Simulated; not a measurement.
Reaction (formal hydrolysis of a C–F bond): `COC(N)(F)F` + H₂O → `COC(N)(O)F` + H–F

Calculated with an electronic-structure code (gas phase, PBE0-D4/def2-TZVP geometries, no zero-point term in ΔE). CBS: MP2 limit from def2 TZ/QZ plus the TZ coupled-cluster correction, frozen cores. This one scheme is used for every species. Functionals use def2-TZVPP. B3LYP here is the variant with VWN-RPA as its local correlation; programs differ in this. One conformer a species, not always the lowest.

```tsv
level	ΔE (kJ/mol)	difference from CCSD(T)/CBS
PBE-D4	-2.3	3.2
B3LYP-D4	-1.0	4.5
ωB97X-V	-0.7	4.8
PBE	0.2	5.7
PBE0	-1.1	4.4
MP2/def2-TZVPP	-8.5	-3.0
SCS-MP2/def2-TZVPP	-5.0	0.5
CCSD/def2-TZVPP	-3.6	1.9
CCSD(T)/def2-TZVPP	-5.0	0.5
CCSD/CBS(def2)	-4.1	1.4
CCSD(T)/CBS	-5.5	0
```

Largest T1 diagnostic among the species: 0.011.

The D4 term adds −3.9 kJ/mol with B3LYP and −2.1 kJ/mol with PBE0; it sums over pairs of atoms, weighted by their polarisabilities, and B3LYP, whose exchange is more repulsive, gets the larger term. In def2-TZVPP, CCSD(T) changes the Hartree–Fock value by −11.6 kJ/mol (the triples alone add −1.4 kJ/mol) and MP2 changes it by −15.2 kJ/mol.

CCSD(T)/CBS has its own doubt, a few kJ/mol and more with outer-core shells, so smaller differences from it don't rank the levels.

Wall-clock times of runs on species here (2 to 12 atoms): PBE0-D4/def2-TZVP vibrational analysis (2 runs), 0.8 to 1.2 s each on 2 threads; CCSD(T)/def2-TZVPP single point (4 runs), 0.25 s to 5.4 min each on 2 to 4 threads. They ran on Arm Neoverse V2 or Intel Xeon Platinum 8259CL (where recorded). Some hosts were shared with other jobs. The program was a development build.
